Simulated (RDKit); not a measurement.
# One shape, several levels: H3NO (hydroxylamine)

Aim: a comparison of 3 runs (MMFF94, UFF, extended Hückel) of H3NO (hydroxylamine). 

The calculation is run with RDKit 2026.09.1.

1 further run of the same task is left out (set aside as unsound or not needed).

## 1. The system as given

The species is H3NO (5 atoms), meant as a singlet with charge 0. SMILES: `NO`. Geometry: relaxed at GFN2-xTB. This is one conformer, not always the lowest.

Bond lengths: N1–O2 1.432 Å, N1–H3 1.020 Å, N1–H4 1.020 Å, O2–H5 0.967 Å. Angles: N1–O2–H5 105.0°, O2–N1–H3 105.6°, O2–N1–H4 105.6°, H3–N1–H4 107.4°.

## 2. The energy at MMFF94 (run 1)

Contents of mol.sdf:

```

     RDKit          3D

  5  4  0  0  0  0  0  0  0  0999 V2000
   -0.1789   -0.3664   -0.3129 N   0  0  0  0  0  0  0  0  0  0  0  0
    0.3717    0.6742    0.5018 O   0  0  0  0  0  0  0  0  0  0  0  0
   -0.1618   -1.2061    0.2653 H   0  0  0  0  0  0  0  0  0  0  0  0
   -1.1567   -0.1143   -0.4546 H   0  0  0  0  0  0  0  0  0  0  0  0
    1.1256    1.0126    0.0005 H   0  0  0  0  0  0  0  0  0  0  0  0
  2  1  1  0
  3  1  1  0
  4  1  1  0
  5  2  1  0
M  END
$$$$
```

Contents of job.py:

```python
import json
import numpy as np
from rdkit import Chem
from rdkit.Chem import AllChem

m = Chem.MolFromMolFile("mol.sdf", removeHs=False)
symbols = [a.GetSymbol() for a in m.GetAtoms()]
start = m.GetConformer().GetPositions().copy()

props = AllChem.MMFFGetMoleculeProperties(m, mmffVariant="MMFF94")
ff = AllChem.MMFFGetMoleculeForceField(m, props)
e = ff.CalcEnergy()
g = np.array(ff.CalcGrad()).reshape(-1, 3)
print(f"MMFF94 energy {e:.5f} kcal/mol, gradient norm {np.linalg.norm(g):.4f} kcal/mol/angstrom")
print("atom  type  charge   gradient")
for i, a in enumerate(symbols):
    print(f"{a:<2}{i + 1:<3} {props.GetMMFFAtomType(i):4d} {props.GetMMFFPartialCharge(i):8.4f}  " + " ".join(f"{c:9.4f}" for c in g[i]))
names = ["Bond", "Angle", "StretchBend", "Oop", "Torsion", "VdW", "Ele"]
terms = []
for name in names:
    for other in names:
        getattr(props, f"SetMMFF{other}Term")(other == name)
    terms.append(AllChem.MMFFGetMoleculeForceField(m, props).CalcEnergy())
    print(f"{name:<12} {terms[-1]:11.5f} kcal/mol")
json.dump(dict(symbols=symbols, start=start.tolist(), energy=e, gradient=g.tolist(), charges_other=[props.GetMMFFPartialCharge(i) for i in range(len(symbols))], atom_types=[str(props.GetMMFFAtomType(i)) for i in range(len(symbols))], energy_term_names=names, energy_terms=terms), open("results.json", "w"))
```

Command:

```console
python job.py
```

The program printed:

```text
MMFF94 energy 25.73323 kcal/mol, gradient norm 36.3758 kcal/mol/angstrom
atom  type  charge   gradient
N 1      8  -0.8200    -4.8458    8.8919   20.1268
O 2      6  -0.3000    12.1984   -1.8887  -19.7220
H 3     23   0.3600    -0.1446   -1.3606   -6.2333
H 4     23   0.3600     2.1462   -3.8911   -4.3732
H 5     21   0.4000    -9.3542   -1.7514   10.2017
Bond             0.14396 kcal/mol
Angle            1.51835 kcal/mol
StretchBend     -0.27702 kcal/mol
Oop              0.00000 kcal/mol
Torsion         -2.85854 kcal/mol
VdW             -0.04305 kcal/mol
Ele             27.24953 kcal/mol
```

Run time: 0.18 s. Hardware: 1 thread of AMD EPYC 9R45 (Zen 5), shared host.

## 3. A single-point energy at UFF (run 2)

mol.sdf is that of step 2.

Contents of job.py:

```python
# UFF energy with RDKit
import json
import numpy as np
from rdkit import Chem
from rdkit.Chem import AllChem

molecule = Chem.MolFromMolFile("mol.sdf", removeHs=False)
symbols = [a.GetSymbol() for a in molecule.GetAtoms()]
start = molecule.GetConformer().GetPositions().copy()

ff = AllChem.UFFGetMoleculeForceField(molecule)
e = ff.CalcEnergy()
g = np.array(ff.CalcGrad()).reshape(-1, 3)
print(f"UFF energy {e:.5f} kcal/mol, gradient norm {np.linalg.norm(g):.4f} kcal/mol/angstrom")
json.dump(dict(symbols=symbols, start=start.tolist(), energy=e, gradient=g.tolist()), open("results.json", "w"))
```

Command:

```console
python job.py
```

The program printed:

```text
UFF energy 5.95756 kcal/mol, gradient norm 202.2007 kcal/mol/angstrom
```

It took 0.18 s on 1 thread of AMD EPYC 9R45 (Zen 5), shared host.

## 4. Energy and one-electron properties at extended Hückel (run 3)

Contents of mol.xyz:

```xyz
5

N     -0.178910    -0.366440    -0.312920
O      0.371730     0.674250     0.501760
H     -0.161770    -1.206140     0.265260
H     -1.156690    -0.114310    -0.454620
H      1.125640     1.012630     0.000530
```

Contents of run.py:

```python
import json
import numpy as np
from rdkit import Chem
from rdkit.Chem import AllChem
from rdkit.Chem import rdDetermineBonds
from rdkit.Chem import rdEHTTools

molecule = Chem.MolFromXYZFile("mol.xyz")
symbols = [a.GetSymbol() for a in molecule.GetAtoms()]
start = molecule.GetConformer().GetPositions().copy()

ok, res = rdEHTTools.RunMol(molecule, keepOverlapAndHamiltonianMatrices=True)
if not ok:
    raise RuntimeError("the extended Hueckel run failed")
eps = np.array(res.GetOrbitalEnergies())
nel = res.numElectrons
homo = (nel + 1) // 2 - 1
print(f"{res.numOrbitals} orbitals, {nel} valence electrons, sum of one-electron energies {res.totalEnergy:.4f} eV")
for i in range(max(0, homo - 8), min(len(eps), homo + 4)):
    print(f"{i + 1:4d} {eps[i]:10.4f} eV", "(HOMO)" if i == homo else "(LUMO)" if i == homo + 1 else "")
q = np.array(res.GetAtomicCharges())
print("Mulliken charges:", " ".join(f"{a}{i + 1}={c:+.3f}" for i, (a, c) in enumerate(zip(symbols, q))))
op = res.GetReducedOverlapPopulationMatrix()
pairs = [(k, i, op[i * (i + 1) // 2 + k]) for i in range(len(symbols)) for k in range(i) if abs(op[i * (i + 1) // 2 + k]) > 0.1]
print("reduced overlap populations above 0.1")
for k, i, p in pairs:
    print(f"  {symbols[k]}{k + 1}-{symbols[i]}{i + 1} {p:7.3f}")
json.dump(dict(symbols=symbols, start=start.tolist(), energy=res.totalEnergy * 23.060548, homo=eps[homo], lumo=eps[homo + 1] if homo + 1 < len(eps) else None, orbital_energies=eps.round(4).tolist(), charges_mulliken=q.tolist(), bond_orders=[[k + 1, i + 1, round(p, 4)] for k, i, p in pairs], nel=nel), open("results.json", "w"))
```

Command:

```console
python run.py
```

The program printed:

```text
!!! Warning !!! Distance between atoms 5 and 2 (0.966495 A) is suspicious.
11 orbitals, 14 valence electrons, sum of one-electron energies -275.9231 eV
   1   -34.8437 eV
   2   -26.2664 eV
   3   -16.7565 eV
   4   -16.7001 eV
   5   -15.9521 eV
   6   -14.3604 eV
   7   -13.0825 eV (HOMO)
   8    -4.9930 eV (LUMO)
   9     1.9901 eV
  10     8.7128 eV
Mulliken charges: N1=-0.225 O2=-0.668 H3=+0.231 H4=+0.231 H5=+0.430
reduced overlap populations above 0.1
  N1-O2   0.467
  N1-H3   0.727
  N1-H4   0.727
  O2-H5   0.618
```

It took 0.16 s on 1 thread of AMD EPYC 9R45 (Zen 5), shared host.

Atomic charges (e):

| atom | Mulliken |
| --- | --- |
| N1 | -0.225 |
| O2 | -0.668 |
| H3 | +0.231 |
| H4 | +0.231 |
| H5 | +0.430 |

## 5. Overview of the runs

| run | level | task | energy (Eh) | largest force (eV/Å) | wall time |
| --- | --- | --- | --- | --- | --- |
| 1 | MMFF94 | energy | 0.041009 | 1.009 | 0.18 s |
| 2 | UFF | energy | 0.009494 | 6.402 | 0.18 s |
| 3 | extended Hückel | properties | -10.139988 | – | 0.16 s |

## 6. What came out

| quantity | value |
| --- | --- |
| run 3: sum of orbital energies | -10.13999 Eh |
| run 3: HOMO energy | -13.08 eV |
| run 3: LUMO energy | -4.99 eV |
| run 3: HOMO–LUMO gap | 8.09 eV |

What this shows: Force-field and semi-empirical energies have zeros of their own, so their totals don't compare. All runs together took 0.52 s, the longest 0.18 s.
